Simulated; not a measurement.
Debugging a single point in a Gaussian basis of C3H3FO2, SMILES O=C1OCC1F (unnamed code through its Python package).

Notebook, run cell by cell (the value of a cell's last expression is shown):

In [1]:
```python
import dft as az
```

In [2]:
```python
geometry_ang = [
    ("O", [2.273, -0.6251, 0.3367]),
    ("C", [1.0867, -0.4332, 0.1982]),
    ("O", [0.0644, -1.299, 0.442]),
    ("C", [-0.9364, -0.3223, 0.0546]),
    ("C", [0.146, 0.6967, -0.2859]),
    ("F", [0.2364, 1.7922, 0.5009]),
    ("H", [-1.5378, -0.6713, -0.7895]),
    ("H", [-1.584, -0.0551, 0.8946]),
    ("H", [0.2516, 0.9172, -1.3517]),
]
molecule = az.Crystal.molecule()
for symbol, xyz in geometry_ang:
    molecule = molecule.atom(symbol, xyz)
```

In [3]:
```python
calc = molecule
calc = calc.basis(gaussian="6-31G*")
calc = calc.functional("r2scan")
data = calc.session().plan(threads=1).execute().report
```
```text
Traceback (most recent call last):
  File "<cell 3>", line 2, in <module>
    calc = calc.basis(gaussian="6-31G*")
           ^^^^^^^^^^
AttributeError: 'Crystal' object has no attribute 'basis'
```

Why does it end like this?

The fault: settings are called on the crystal, without .calculation(). The correction:

```diff
--- before
+++ after
@@
 # %%
-calc = molecule
+calc = molecule.calculation()
 calc = calc.basis(gaussian="6-31G*")
```

Notebook, run cell by cell (the value of a cell's last expression is shown):

(earlier cells as before)

```python
calc = molecule.calculation()
calc = calc.basis(gaussian="6-31G*")
calc = calc.functional("r2scan")
data = calc.session().plan(threads=1).execute().report
```

    

```python
print("reference energy %16.6f eV" % data["reference_energy_ev"])
print("total energy     %16.6f eV" % data["free_energy_ev"])
print("occupied orbitals outside the frozen core (up, down):", data["n_occupied"], " frozen:", data["n_frozen"], " virtual:", data["n_virtual"])
```

    reference energy     -9964.586101 eV
    total energy         -9964.586101 eV
    occupied orbitals outside the frozen core (up, down): [23, 23]  frozen: 0  virtual: [73, 73]

Caveats:
- Total energies depend on the basis set; only differences at equal settings carry meaning.
- The geometry is a force-field or estimated start, not a minimum of this method, and the basis set is short of its limit.
- The whole script took 5 s on 1 thread of Arm Neoverse V2, with other jobs on the host, peak memory 0.2 GiB.

(Lines on the test bed's own set-up are left out of the output.)
